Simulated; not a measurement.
A made-up structure of C3H3O (charge +1), singlet:

```
atom    x (Å)    y (Å)    z (Å)
  C1   1.0465  -2.1408   1.3293
  C2   0.5489  -1.2853   0.4019
  O3   0.1252  -0.6059  -0.4948
  C4  -0.3578   0.8082  -0.3129
  H5   1.6199  -2.2785   2.2101
  H6  -0.2534   1.0713   0.7366
  H7  -1.3866   0.7718  -0.6711
```

It is relaxed with PBE-D4/def2-SVP and then PBE0-D4/def2-TZVP. Atoms count as bonded within 1.22 times the sum of their covalent radii (H–H: 0.88 Å). The end point is not checked to be a true minimum.

**Question.** Does its bonding change? (A judgement: the text doesn't fix the answer.)

**Answer.** Computed: No: no bond forms or breaks.

Where it ends: The first stage lowers the energy by 2.59 eV in 10 steps. It ends as C₃H₃O ([CH][C][O][CH2]), total charge +1:
```csv
atom,x (Å),y (Å),z (Å)
C1,1.1758,-1.9399,1.3570
C2,0.5384,-1.2604,0.6099
O3,-0.1685,-0.6188,-0.2960
C4,-0.5431,0.5761,-0.1873
H5,1.7488,-2.5272,2.0448
H6,-0.2883,1.1581,0.6991
H7,-1.1203,0.9528,-1.0285
```

Labels in which every atom is bracketed show which atoms are joined, not bond orders.

For scale, one of the runs: PBE0-D4/def2-TZVP relaxation, 142 basis functions, launched by `dft run in.yaml --threads 2 --pin off --events-out ev --progress --plain --max-ram 4352MiB`. The run took about 19 s on 2 CPU threads of an Arm Neoverse V1 (shared host).
